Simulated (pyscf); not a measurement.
PySCF, gas phase, ωB97X-D3(BJ)/def2-SVP geometries.

Q: Estimate by transition-state theory (the high-pressure limit) the rate constant of F–CH(F)–O–Si(F)(F)–F (SMILES FC(F)O[Si](F)(F)F) → O=CH–F (SMILES O=CF) + F–Si(F)(F)–F (SMILES F[Si](F)(F)F) (singlet surface; C–F, O–Si broken, F–Si formed) at 298 K, with ωB97M-D3(BJ)/def2-TZVP energies (ideal gas, 1 atm, RRHO with modes under 100 cm⁻¹ raised to 100, one conformer, R ln 2 for rigid chiral ones; no tunnelling).

A: The electronic barrier is 27.6 kcal/mol and the thermal terms add -0.9, so ΔG‡ = 26.7 kcal/mol. With k_BT/h = 6.21e+12 s⁻¹ and RT = 0.592 kcal/mol, k = 1.8e-07 s⁻¹, a half-life of 3.9e+06 s through this channel alone. Wigner's tunnelling factor for 304i cm⁻¹ would be 1.09. A shift of 1 kcal/mol in the barrier changes k by a factor 5.4. This is the saddle that the search found; another between the same sides may lie lower.
